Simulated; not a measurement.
in.yaml

```yaml
crystal:
  periodic: [false, false, false]
  atoms:
    - {symbol: Ta, position_ang: [0.000000, 0.000000, 0.000000]}
    - {symbol: Ge, position_ang: [0.000000, 0.000000, 2.504400]}
basis:
  gaussian: {orbitals: def2-SVP}
total_charge: 1
magnetization: {spin_polarized: true, initial_magnetization: 4}
hamiltonian: {xc: {name: PBE}}
correlation: {method: rpa, electrons: outside_noble_gas}
```

```sh
$ dft run in.yaml --threads 1 --pin off --events-out ev --progress --plain --max-ram 2393MiB
```

Output:

```
630 factors; integrals over basis functions are off by at most 4.4e-4 eV
mean field evaluation 1: about -58039.6344 eV, gradient 2.3e1 eV
mean field evaluation 2: about -58039.6259 eV, gradient 2.3e1 eV
mean field evaluation 4: about -58030.9973 eV, gradient 3.3e1 eV
mean field evaluation 8: about -58043.4378 eV, gradient 3.9e-1 eV
mean field evaluation 16: about -58043.4381 eV, gradient 5.4e-4 eV
mean field evaluation 32: about -58042.2417 eV, gradient 2.2e-6 eV
mean field evaluation 64: about -58042.7958 eV, gradient 4.9e-1 eV
mean field evaluation 96: about -58043.4377 eV, gradient 1.8e-1 eV
mean field evaluation 128: about -58042.9861 eV, gradient 4.3e0 eV
mean field evaluation 160: about -58040.4707 eV, gradient 1.5e0 eV
mean field -58043.43813740 eV, -2133.0570082941 hartree, gradient 1.3e-6 eV, S^2 6.008216; 9 other end points of the search recorded, 0 dependent functions left out
18 core orbitals not correlated: weight in the atoms' cores, before any rotation towards them, 0.999 or more for the frozen orbitals, at most 0.000 for the correlated occupied ones
reference -57990.66223293 eV, -2131.1175295775 hartree; 6, 2 occupied and 40, 44 virtual orbitals, 630 factors
Total energy: -57997.88082257 eV, -2131.3828078540 hartree
```

Ran on 1 thread of Intel Xeon 6975P-C, shared host: 14 s wall, 0.2 GiB peak host memory.
